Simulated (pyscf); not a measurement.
## Atom transfer: H₃C–Ga(CH₃)–Cl (SMILES [CH3][Ga]([CH3])[Cl]) + H• (SMILES [H]) → [H₃C–Ga–CH₃]• (SMILES [CH3][Ga][CH3]) + HCl (SMILES Cl)

Gas phase, doublet surface, charge 0. Bonds broken: Ga2–Cl4. Bonds formed: Cl4–H11. Optimised with ωB97X-D3(BJ)/def2-SVP in PySCF.

Transition state (Å):

```xyz
11

C      1.2567     0.3370     0.4896
Ga    -0.4776     0.3319    -0.4439
C     -1.3609    -1.2123    -1.2898
Cl    -2.0129     1.8605     0.4932
H      1.1966    -0.3258     1.3699
H      1.5377     1.3436     0.8308
H      2.0516    -0.0517    -0.1674
H     -0.7685    -1.5679    -2.1487
H     -2.3728    -0.9624    -1.6395
H     -1.4319    -2.0424    -0.5664
H     -2.9480     2.1147     1.6628
```

One imaginary mode, 1352i cm⁻¹; descent along it reached the two sides named, in the forms told below.

| bond | change | reactant side (Å) | saddle | product side |
|---|---|---|---|---|
| Ga2–Cl4 | breaks | 2.173 | 2.360 | 3.0 |
| Cl4–H11 | forms | 3.5 | 1.519 | 1.286 |

Electronic energies relative to the separated reactants (eV):

```tsv
level	barrier	reaction energy	reverse barrier
ωB97X-D3(BJ)/def2-TZVP	0.91	+0.44	0.47
PBE/def2-TZVP	0.33	+0.20	0.12
r²SCAN/def2-TZVP	0.41	+0.27	0.14
B3LYP-D3(BJ)/def2-TZVP	0.46	+0.15	0.30
PBE0-D3(BJ)/def2-TZVP	0.57	+0.31	0.25
M06-2X/def2-TZVP	0.77	+0.32	0.45
ωB97M-D3(BJ)/def2-TZVP	0.80	+0.23	0.57
HF/def2-TZVP	1.56	+0.48	1.08
```

With ωB97M-D3(BJ)/def2-TZVP energies and thermal terms (ideal gas, 1 atm, RRHO with modes under 100 cm⁻¹ raised to 100, one conformer, R ln 2 for chiral ones without a mode under 150 cm⁻¹), in eV:

```json
[
 {"T (K)": "298", "ΔH‡": "0.79", "ΔG‡": "1.06", "ΔH": "+0.33", "ΔG": "+0.20"},
 {"T (K)": "600", "ΔH‡": "0.77", "ΔG‡": "1.35", "ΔH": "+0.29", "ΔG": "+0.10"},
 {"T (K)": "900", "ΔH‡": "0.76", "ΔG‡": "1.64", "ΔH": "+0.25", "ΔG": "+0.01"},
 {"T (K)": "1200", "ΔH‡": "0.74", "ΔG‡": "1.94", "ΔH": "+0.21", "ΔG": "-0.07"}
]
```

On the product side the descent ends in a complex, 0.21 eV under the separated species and 0.68 eV under the saddle at ωB97X-D3(BJ)/def2-TZVP. This is the saddle that the search found; another between the same sides may lie lower. The angle at the transferred Cl is 145°. Elements up to Kr have no core potential and no relativistic terms here.
